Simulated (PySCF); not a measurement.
**Core-level binding energies of `C=C=C=CC=O`**

C5H4O.
Numbering: `[CH2:1]=[C:2]=[C:3]=[CH:4][CH:5]=[O:6]`

The calculation used PySCF, delta-SCF UKS SCAN, pcX-2 on the ionised atom, pcseg-1 elsewhere, spin-free X2C. Each binding energy is the total energy of the core-ionised species, with the hole localised on one atom, minus that of the ground state; both are solved self-consistently, so orbital relaxation is included.

Question: Give the core binding energies atom by atom.

Answer: 
| atom(s) | environment | level | binding energy (eV) | above the level's lowest (eV) | count |
| --- | --- | --- | --- | --- | --- |
| C1 | outer carbon of cumulated double bonds | C 1s | 291.06 | +0.03 | 1 |
| C4 | outer carbon of cumulated double bonds | C 1s | 291.03 | 0.00 | 1 |
| C5 | aldehyde carbon | C 1s | 293.09 | +2.06 | 1 |
| O6 | aldehyde oxygen | O 1s | 537.31 | 0.00 | 1 |

Lowest listed C 1s: C4, bonded to C (double bond), C and H. Highest, 2.06 eV above it: C5, bonded to O (double bond), C and H. The widest gap between neighbouring values is 2.03 eV, between 291.06 and 293.09 eV. The values 291.03 and 291.06 eV lie too close for their order to be trusted.

Question: Which effective nuclear charge Zeff reproduces each element's mean 1s value in the hydrogen-like formula E = 13.606 eV × Zeff²?

Answer: C (Z = 6): mean 291.7 eV, Zeff = 4.63, Z − Zeff = 1.37; O (Z = 8): mean 537.3 eV, Zeff = 6.28, Z − Zeff = 1.72. Means run over the listed sites, weighted by atom count.

Question: Which photon energy gives electrons from O 1s of O6 a kinetic energy of 100 eV, and what is their de Broglie wavelength?

Answer: hν = 537.31 + 100 = 637.31 eV, recoil neglected; λ = 12.264 Å/√(E/eV) = 1.23 Å.

The list is incomplete; no value stands for C 1s of C2, C3 (hole states with ⟨S²⟩ of 1 or more are left out). Isolated species at its PBE0-D3(BJ)/def2-SVP geometry (one conformer only).

The values belong to the conformer `[CH2:1]=[C:2]=[C:3]=[CH:4][CH:5]=[O:6]`: C3–C4–C5–O6 180°.

Timing: the PySCF run behind this (10 atoms in its input) took 44 s of wall time on one thread (processor not recorded).
